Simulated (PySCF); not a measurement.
## Telling isomers of C3H4F2 apart by NMR

Level of theory: J couplings at B3LYP/pcJ-1, PBE0/pcSseg-1 with gauge-including orbitals, geometry from PBE0-D3(BJ)/def2-SVP, in PySCF 2.14.0 with density-fitted response routines (a single conformation, no relativistic terms, rapidly exchanging positions averaged, gas phase).

References, each an isolated molecule treated in the same way: 1H (σref 31.27) and 13C (σref 184.41) vs TMS. Multiplet labels drop J under 1 Hz and among equivalent protons, and merge close values. Unscaled 3J(H,H) run several per cent high. One-bond C–F couplings are unscaled and too large by tens of Hz. Shifts are as computed. Against solution values, carbons near 30 ppm lie about +2 ppm off and those near 130 ppm about +5 ppm. Of 1211 compounds with measured shifts, 218 miss one by over three times the rms of a fit or turn the order of signals round; such compounds aren't used in these exercises.

(1) Tabulate the signals of `FC1(F)CC1`, `C/C(F)=C\F`, `F[C@@H]1C[C@H]1F` and their relative energies.

(2) What is the quickest way to tell FC1(F)CC1 from F[C@@H]1C[C@H]1F?

(3) What is the quickest way to tell FC1(F)CC1 from C/C(F)=C\F?

(4) What is the quickest way to tell C/C(F)=C\F from F[C@@H]1C[C@H]1F?

Results:

(1) 
| SMILES | carbon types | δC | δH | E rel. (kcal/mol) |
| --- | --- | --- | --- | --- |
| FC1(F)CC1 | 1×C 2×CH2 | 113.0, 12.2 | 1.16 (m, 4H) | 0.8 |
| C/C(F)=C\F | 1×C 1×CH 1×CH3 | 160.5, 146.8, 13.4 | 7.28 (ddq, 1H), 2.04 (ddd, 3H) | 0.0 |
| F[C@@H]1C[C@H]1F | 2×CH 1×CH2 | 70.8, 15.9 | 4.46 (m, 2H), 1.13 (m, 2H) | 8.8 |

Energies are electronic energies at PBE0/pcSseg-1 on these geometries, without zero-point or thermal terms, each for the one conformer computed, which needn't be the lowest.

(2) Both give the same number of carbon signals, but DEPT or the intensities differ. The first has a three-membered-ring carbon (C) at 113.0 ppm, the second a three-membered-ring carbon (CH) at 70.8 ppm. In the proton spectra the most deshielded non-exchanging signals are 1.16 (m, 4H) and 4.46 (m, 2H).

(3) Count the carbon signals: 2 against 3. The first has a three-membered-ring carbon (CH2) at 12.2 ppm, the second an alkene CH at 146.8 ppm. Their most deshielded carbons lie at 113.0 and 160.5 ppm. In the proton spectra the most deshielded non-exchanging signals are 1.16 (m, 4H) and 7.28 (ddq, J = 85.1, 2.8, 2.0 Hz, 1H).

(4) Count the carbon signals: 3 against 2. The first has a fully substituted alkene carbon (C) at 160.5 ppm, the second a three-membered-ring carbon (CH) at 70.8 ppm. In the proton spectra the most deshielded non-exchanging signals are 7.28 (ddq, J = 85.1, 2.8, 2.0 Hz, 1H) and 4.46 (m, 2H).

Wall times with 9 atoms in the input: PBE0/pcSseg-1 NMR shielding (3 runs), 5 to 7.5 s each; B3LYP/pcJ-1 indirect spin-spin coupling (3 runs), 18 to 24 s each. They ran on one thread (processor not recorded). Each time covers all that its run computed.
